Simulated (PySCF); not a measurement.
**C2H5S− (SMILES CC[S-]) at CIS/pc-1 (spin of roots singlet)**


Program for the calculation: PySCF 2.14.0.

7 further runs of the same task are left out: 1 that didn't finish, 6 set aside as unsound or not needed.

### 1 The system as given

C2H5S−: 8 atoms, total charge -1, spin state singlet. SMILES: `CC[S-]`. Geometry: relaxed at GFN2-xTB.

Bond lengths: C1–C2 1.525 Å, C2–S3 1.807 Å, C1–H4 1.096 Å, C1–H5 1.090 Å, C1–H6 1.090 Å, C2–H7 1.101 Å, C2–H8 1.101 Å. Some angles: C1–C2–S3 112.3°, C1–C2–H7 109.5°, C1–C2–H8 109.5°, S3–C2–H7 108.9°, S3–C2–H8 108.9°, C2–C1–H4 111.6°, C2–C1–H5 109.8°, C2–C1–H6 109.7°, H7–C2–H8 107.6°, H4–C1–H5 108.9°.

### 2 The excited states at CIS/pc-1 (spin of roots singlet)

File run.py:

```python
from pyscf import gto, tdscf

system = gto.Mole()
system.atom = '''
C   -0.453040   0.584170  -0.309170
C    0.298160  -0.621310   0.245270
S    1.920630  -0.175280   0.904290
H   -1.435210   0.299680  -0.704970
H    0.128360   1.045190  -1.107230
H   -0.591690   1.325270   0.477650
H    0.429460  -1.369720  -0.551380
H   -0.296670  -1.088010   1.045540
'''
system.max_memory = 1860
system.charge = -1
system.basis = 'pc-1'
system.spin = 0
system.verbose = 4
system.build()

mf = system.RHF()
mf.kernel()

etot = mf.e_tot
print('E = %.10f Eh' % etot)

td = tdscf.TDA(mf)
td.nstates = 3
td.kernel()
td.analyze()
roots = td.e * 27.211386
osc = td.oscillator_strength()
print('state   eV      nm      f')
for i, (w, f) in enumerate(zip(roots, osc), 1):
    print('%3d %9.4f %8.1f %9.5f' % (i, w, 1239.842 / w, f))
```

Command:

```sh
OMP_NUM_THREADS=1 python run.py
```

The program printed:

```text
PySCF version 2.14.0

[INPUT] num. atoms = 8
[INPUT] num. electrons = 34
[INPUT] charge = -1
[INPUT] spin (= nelec alpha-beta = 2S) = 0
[INPUT] symmetry False subgroup None
[INPUT] Mole.unit = angstrom
[INPUT] Symbol           X                Y                Z      unit          X                Y                Z       unit  Magmom
[INPUT]  1 C     -0.453040000000   0.584170000000  -0.309170000000 AA   -0.856121523473   1.103921310187  -0.584246625932 Bohr   0.0
[INPUT]  2 C      0.298160000000  -0.621310000000   0.245270000000 AA    0.563440741300  -1.174105738454   0.463493126572 Bohr   0.0
[INPUT]  3 S      1.920630000000  -0.175280000000   0.904290000000 AA    3.629464686623  -0.331231195114   1.708860437183 Bohr   0.0
[INPUT]  4 H     -1.435210000000   0.299680000000  -0.704970000000 AA   -2.712153831237   0.566313125010  -1.332200226035 Bohr   0.0
[INPUT]  5 H      0.128360000000   1.045190000000  -1.107230000000 AA    0.242565245349   1.975122848134  -2.092361456902 Bohr   0.0
[INPUT]  6 H     -0.591690000000   1.325270000000   0.477650000000 AA   -1.118132050644   2.504397341102   0.902627683399 Bohr   0.0
[INPUT]  7 H      0.429460000000  -1.369720000000  -0.551380000000 AA    0.811561781456  -2.588395667339  -1.041957190563 Bohr   0.0
[INPUT]  8 H     -0.296670000000  -1.088010000000   1.045540000000 AA   -0.560625049375  -2.056040920788   1.975784252278 Bohr   0.0

nuclear repulsion = 98.189543701035
number of shells = 19
number of NR pGTOs = 123
number of NR cGTOs = 71
basis = pc-1
ecp = {}

******** <class 'pyscf.scf.hf.RHF'> ********
method = RHF
initial guess = minao
damping factor = 0
level_shift factor = 0
DIIS = <class 'pyscf.scf.diis.CDIIS'>
diis_start_cycle = 1
diis_space = 8
diis_damp = 0
SCF conv_tol = 1e-09
SCF conv_tol_grad = None
SCF max_cycles = 50
direct_scf = True
direct_scf_tol = 1e-13
Set gradient conv threshold to 3.16228e-05
Initial guess from minao.
init E= -476.248009908512
  HOMO = -0.25882567369893  LUMO = 0.0986972380642164  gap/eV = 9.72869
cycle= 1 E= -476.064597991114  delta_E= 0.183  |g|= 0.441  |ddm|= 2.45
  HOMO = 0.00980682858231176  LUMO = 0.305489561407104  gap/eV = 8.04594
cycle= 2 E= -476.124675711136  delta_E= -0.0601  |g|= 0.194  |ddm|= 0.992
  HOMO = -0.0612438167596095  LUMO = 0.32690964461023  gap/eV = 10.56219
cycle= 3 E= -476.135243655562  delta_E= -0.0106  |g|= 0.0397  |ddm|= 0.312
  HOMO = -0.0682630551199621  LUMO = 0.327368003165607  gap/eV = 10.76567
cycle= 4 E= -476.135975485769  delta_E= -0.000732  |g|= 0.0153  |ddm|= 0.077
  HOMO = -0.0652201145921999  LUMO = 0.328575199973775  gap/eV = 10.71572
cycle= 5 E= -476.136070525006  delta_E= -9.5e-05  |g|= 0.00377  |ddm|= 0.0293
  HOMO = -0.065551611219893  LUMO = 0.328548190161609  gap/eV = 10.72400
cycle= 6 E= -476.136084381326  delta_E= -1.39e-05  |g|= 0.00117  |ddm|= 0.0175
  HOMO = -0.065700361595934  LUMO = 0.328638586124436  gap/eV = 10.73051
cycle= 7 E= -476.136085608753  delta_E= -1.23e-06  |g|= 0.000255  |ddm|= 0.0058
  HOMO = -0.0657504294037052  LUMO = 0.328665965795252  gap/eV = 10.73262
cycle= 8 E= -476.136085655275  delta_E= -4.65e-08  |g|= 6.85e-05  |ddm|= 0.000955
  HOMO = -0.0657505144737915  LUMO = 0.328661983272349  gap/eV = 10.73251
cycle= 9 E= -476.136085657676  delta_E= -2.4e-09  |g|= 1.53e-05  |ddm|= 0.000184
  HOMO = -0.0657498224062192  LUMO = 0.328662437341209  gap/eV = 10.73250
cycle= 10 E= -476.136085657824  delta_E= -1.48e-10  |g|= 3.45e-06  |ddm|= 4.72e-05
  HOMO = -0.0657493442618561  LUMO = 0.328662360493697  gap/eV = 10.73249
Extra cycle  E= -476.136085657832  delta_E= -8.41e-12  |g|= 1.44e-06  |ddm|= 1.18e-05
converged SCF energy = -476.136085657832
E = -476.1360856578 Eh

******** <class 'pyscf.tdscf.rhf.TDA'> for <class 'pyscf.scf.hf.RHF'> ********
nstates = 3 singlet
deg_eia_thresh = 1.000e-03
wfnsym = None
conv_tol = 1e-05
eigh lindep = 1e-12
eigh level_shift = 0
eigh max_cycle = 100

Excitation energies (eV)
[5.82987063 5.9494544  6.98260455]

** Singlet excitation energies and oscillator strengths **
      17 -> 18       -0.56141
      17 -> 19       -0.20091
      17 -> 21       -0.28139
      17 -> 23        0.23528
      16 -> 18        0.54421
      16 -> 19        0.19393
      16 -> 21        0.30097
      16 -> 23       -0.25621
      17 -> 18        0.34629
      17 -> 21       -0.12336
      17 -> 23        0.58355

** Transition electric dipole moments (AU) **
state          X           Y           Z        Dip. S.      Osc.
  1        -0.0115      0.0045      0.0251      0.0008      0.0001
  2         0.4121     -0.1141      0.2075      0.2259      0.0329
  3         0.0222     -0.0086     -0.0487      0.0029      0.0005

** Transition velocity dipole moments (imaginary part, AU) **
state          X           Y           Z        Dip. S.      Osc.
  1         0.0248     -0.0096     -0.0545      0.0037      0.0114
  2         0.0570      0.0253      0.0214      0.0043      0.0132
  3         0.0208     -0.0081     -0.0457      0.0026      0.0067

** Transition magnetic dipole moments (imaginary part, AU) **
state          X           Y           Z
  1        -0.3056      0.7818     -0.2772
  2        -0.2969      0.1153      0.6526
  3         0.1068     -0.1083      0.0676
state   eV      nm      f
  1    5.8299    212.7   0.00011
  2    5.9495    208.4   0.03292
  3    6.9826    177.6   0.00050
```

Run time: 4.8 s. Hardware: 1 thread of Arm Neoverse V1, shared host; peak memory 0.15 GiB.

The roots found:

```
excited state  energy (eV)  strength
            1        5.830    0.0001
            2        5.949    0.0329
            3        6.983    0.0005
```

### 3 The excited states at CIS/pc-1 (COSMO acetonitrile, spin of roots singlet)

File run.py:

```python
from pyscf import gto, scf, tdscf, solvent

molecule = gto.M(
    atom='''
C   -0.453040   0.584170  -0.309170
C    0.298160  -0.621310   0.245270
S    1.920630  -0.175280   0.904290
H   -1.435210   0.299680  -0.704970
H    0.128360   1.045190  -1.107230
H   -0.591690   1.325270   0.477650
H    0.429460  -1.369720  -0.551380
H   -0.296670  -1.088010   1.045540
''',
    verbose=4,
    basis='pc-1',
    charge=-1,
    spin=0,
    max_memory=1860,
)

mf = scf.RHF(molecule)
mf = mf.PCM()
mf.with_solvent.method = 'COSMO'
mf.with_solvent.eps = 35.688  # acetonitrile
mf.kernel()

e_tot = mf.e_tot
print('E = %.10f Eh' % e_tot)

td = tdscf.TDA(mf)
td.nstates = 3
td.kernel()
td.analyze()
roots = td.e * 27.211386
osc = td.oscillator_strength()
print('state   eV      nm      f')
for i, (w, f) in enumerate(zip(roots, osc), 1):
    print('%3d %9.4f %8.1f %9.5f' % (i, w, 1239.842 / w, f))
```

Command:

```sh
OMP_NUM_THREADS=1 python run.py
```

The program printed:

```text
PySCF version 2.14.0

[INPUT] num. atoms = 8
[INPUT] num. electrons = 34
[INPUT] charge = -1
[INPUT] spin (= nelec alpha-beta = 2S) = 0
[INPUT] symmetry False subgroup None
[INPUT] Mole.unit = angstrom
[INPUT] Symbol           X                Y                Z      unit          X                Y                Z       unit  Magmom
[INPUT]  1 C     -0.453040000000   0.584170000000  -0.309170000000 AA   -0.856121523473   1.103921310187  -0.584246625932 Bohr   0.0
[INPUT]  2 C      0.298160000000  -0.621310000000   0.245270000000 AA    0.563440741300  -1.174105738454   0.463493126572 Bohr   0.0
[INPUT]  3 S      1.920630000000  -0.175280000000   0.904290000000 AA    3.629464686623  -0.331231195114   1.708860437183 Bohr   0.0
[INPUT]  4 H     -1.435210000000   0.299680000000  -0.704970000000 AA   -2.712153831237   0.566313125010  -1.332200226035 Bohr   0.0
[INPUT]  5 H      0.128360000000   1.045190000000  -1.107230000000 AA    0.242565245349   1.975122848134  -2.092361456902 Bohr   0.0
[INPUT]  6 H     -0.591690000000   1.325270000000   0.477650000000 AA   -1.118132050644   2.504397341102   0.902627683399 Bohr   0.0
[INPUT]  7 H      0.429460000000  -1.369720000000  -0.551380000000 AA    0.811561781456  -2.588395667339  -1.041957190563 Bohr   0.0
[INPUT]  8 H     -0.296670000000  -1.088010000000   1.045540000000 AA   -0.560625049375  -2.056040920788   1.975784252278 Bohr   0.0

nuclear repulsion = 98.189543701035
number of shells = 19
number of NR pGTOs = 123
number of NR cGTOs = 71
basis = pc-1
ecp = {}

******** <class 'pyscf.solvent._attach_solvent.PCMRHF'> ********
method = PCMRHF
initial guess = minao
damping factor = 0
level_shift factor = 0
DIIS = <class 'pyscf.scf.diis.CDIIS'>
diis_start_cycle = 1
diis_space = 8
diis_damp = 0
SCF conv_tol = 1e-09
SCF conv_tol_grad = None
SCF max_cycles = 50
direct_scf = True
direct_scf_tol = 1e-13
******** <class 'pyscf.solvent.pcm.PCM'> (In testing) ********

WARN: PCM is an experimental feature. It is still in testing.
Features and APIs may be changed in the future.

lebedev_order = 29 (302 grids per sphere)
eps = 35.688
frozen = False
Set gradient conv threshold to 3.16228e-05
[... 1 set-up line as earlier in the session ...]
PCM E_diel = -0.000276027450772986
Solvent Energy = -0.000276027450772986
init E= -476.248285935963
  HOMO = -0.251307892351421  LUMO = 0.106936406878662  gap/eV = 9.74832
PCM E_diel = -0.121049162981237
Solvent Energy = -0.121049162981237
cycle= 1 E= -476.18497280361  delta_E= 0.0633  |g|= 0.407  |ddm|= 2.45
  HOMO = -0.216497072662594  LUMO = 0.179993499496868  gap/eV = 10.78906
PCM E_diel = -0.110619824890649
Solvent Energy = -0.110619824890649
cycle= 2 E= -476.235158697768  delta_E= -0.0502  |g|= 0.165  |ddm|= 0.698
  HOMO = -0.267947451051658  LUMO = 0.186750981932055  gap/eV = 12.37297
PCM E_diel = -0.112491835506006
Solvent Energy = -0.112491835506006
cycle= 3 E= -476.242423540516  delta_E= -0.00726  |g|= 0.0333  |ddm|= 0.21
  HOMO = -0.271025477466138  LUMO = 0.186192807860358  gap/eV = 12.44154
PCM E_diel = -0.112233302314099
Solvent Energy = -0.112233302314099
cycle= 4 E= -476.242935214893  delta_E= -0.000512  |g|= 0.0113  |ddm|= 0.0649
  HOMO = -0.268514898617  LUMO = 0.187152881804408  gap/eV = 12.39935
PCM E_diel = -0.112086941149103
Solvent Energy = -0.112086941149103
cycle= 5 E= -476.242983893596  delta_E= -4.87e-05  |g|= 0.00263  |ddm|= 0.0209
  HOMO = -0.268735722107506  LUMO = 0.187108182156735  gap/eV = 12.40414
PCM E_diel = -0.111997373553856
Solvent Energy = -0.111997373553856
cycle= 6 E= -476.242990702977  delta_E= -6.81e-06  |g|= 0.000933  |ddm|= 0.0114
  HOMO = -0.268824124837673  LUMO = 0.187118184636143  gap/eV = 12.40682
PCM E_diel = -0.111945866493685
Solvent Energy = -0.111945866493685
cycle= 7 E= -476.242991546675  delta_E= -8.44e-07  |g|= 0.000227  |ddm|= 0.00424
  HOMO = -0.268858516867076  LUMO = 0.187124926724866  gap/eV = 12.40794
PCM E_diel = -0.111930143836746
Solvent Energy = -0.111930143836746
cycle= 8 E= -476.242991592655  delta_E= -4.6e-08  |g|= 6.45e-05  |ddm|= 0.000886
  HOMO = -0.268859060323064  LUMO = 0.187123948767996  gap/eV = 12.40793
PCM E_diel = -0.111926093376374
Solvent Energy = -0.111926093376374
cycle= 9 E= -476.242991595205  delta_E= -2.55e-09  |g|= 1.55e-05  |ddm|= 0.0002
  HOMO = -0.268859223063727  LUMO = 0.187124695257021  gap/eV = 12.40795
PCM E_diel = -0.111925103001283
Solvent Energy = -0.111925103001283
cycle= 10 E= -476.242991595368  delta_E= -1.63e-10  |g|= 3.19e-06  |ddm|= 6.72e-05
  HOMO = -0.268859149865204  LUMO = 0.18712474297514  gap/eV = 12.40795
PCM E_diel = -0.111924996493045
Solvent Energy = -0.111924996493045
Extra cycle  E= -476.242991595379  delta_E= -1.07e-11  |g|= 1.2e-06  |ddm|= 1.15e-05
converged SCF energy = -476.242991595379
E = -476.2429915954 Eh

******** <class 'pyscf.solvent._attach_solvent.PCMTDA'> for <class 'pyscf.solvent._attach_solvent.PCMRHF'> ********
nstates = 3 singlet
deg_eia_thresh = 1.000e-03
wfnsym = None
conv_tol = 1e-05
eigh lindep = 1e-12
eigh level_shift = 0
eigh max_cycle = 100

Solvent model for TDDFT:
******** <class 'pyscf.solvent.pcm.PCM'> (In testing) ********

WARN: PCM is an experimental feature. It is still in testing.
Features and APIs may be changed in the future.

lebedev_order = 29 (302 grids per sphere)
eps = 1.78
frozen = False
TDDFT non-equilibrium solvation with eps=1.78
Excitation energies (eV)
[6.77836232 6.85576917 7.94558461]

** Singlet excitation energies and oscillator strengths **
      17 -> 18       -0.49120
      17 -> 19        0.18551
      17 -> 21       -0.22357
      17 -> 23        0.40199
      16 -> 18        0.48275
      16 -> 19       -0.18005
      16 -> 21        0.23976
      16 -> 23       -0.40561
      17 -> 18        0.44854
      17 -> 21       -0.10656
      17 -> 23        0.51853

** Transition electric dipole moments (AU) **
state          X           Y           Z        Dip. S.      Osc.
  1        -0.0073      0.0028      0.0150      0.0003      0.0000
  2         0.2172     -0.0615      0.1097      0.0630      0.0106
  3         0.0116     -0.0045     -0.0244      0.0007      0.0001

** Transition velocity dipole moments (imaginary part, AU) **
state          X           Y           Z        Dip. S.      Osc.
  1         0.0342     -0.0134     -0.0753      0.0070      0.0188
  2         0.0417      0.0583      0.0085      0.0052      0.0138
  3         0.0001     -0.0001      0.0001      0.0000      0.0000

** Transition magnetic dipole moments (imaginary part, AU) **
state          X           Y           Z
  1        -0.2495      0.6598     -0.2315
  2        -0.2923      0.1145      0.6414
  3         0.2843     -0.5937      0.2344
state   eV      nm      f
  1    6.7784    182.9   0.00005
  2    6.8558    180.8   0.01058
  3    7.9456    156.0   0.00015
```

Run time: 22 s. Hardware: 1 thread of Arm Neoverse V1, shared host; peak memory 0.34 GiB.

The roots found:

```
excited state  energy (eV)  strength
            1        6.778    0.0001
            2        6.856    0.0106
            3        7.946    0.0001
```

### 4 What came out

Level: CIS/pc-1 (spin of roots singlet).

| quantity | value |
| --- | --- |
| gas phase: ground-state or mean-field energy | -476.13609 Eh |
| gas phase: HOMO energy (Hartree–Fock orbitals) | -1.79 eV |
| gas phase: LUMO energy (Hartree–Fock orbitals) | 8.94 eV |
| gas phase: HOMO–LUMO gap (to an unbound level, set by the basis) | 10.73 eV |
| gas phase: lowest singlet excitation energy | 5.83 eV |
| COSMO, acetonitrile: ground-state or mean-field energy | -476.24299 Eh |
| COSMO, acetonitrile: HOMO energy (Hartree–Fock orbitals) | -7.32 eV |
| COSMO, acetonitrile: LUMO energy (Hartree–Fock orbitals) | 5.09 eV |
| COSMO, acetonitrile: HOMO–LUMO gap (to an unbound level, set by the basis) | 12.41 eV |
| COSMO, acetonitrile: solvent term in the energy | -293.9 kJ/mol |
| COSMO, acetonitrile: lowest singlet excitation energy | 6.78 eV |
| energy change from gas to solvent at fixed shape | -2.909 eV |

The solvent model (COSMO, acetonitrile) lowers the energy by 2.91 eV (−67 kcal/mol) at the same shape. It holds the electrostatic part alone, without cavity or dispersion terms. The brightest of the 3 transitions from the ground state lies at 5.95 eV (208 nm, f = 0.033); the lowest, at 5.83 eV, has f = 0.000. For an anion, states without diffuse functions may be basis-held continuum. Mulliken charges (gas phase) of the mean-field density run from -0.82 on S3 to +0.07 on H5. Mulliken charges (COSMO, acetonitrile) of the mean-field density run from -0.95 on S3 to +0.09 on H7; they depend strongly on the basis.
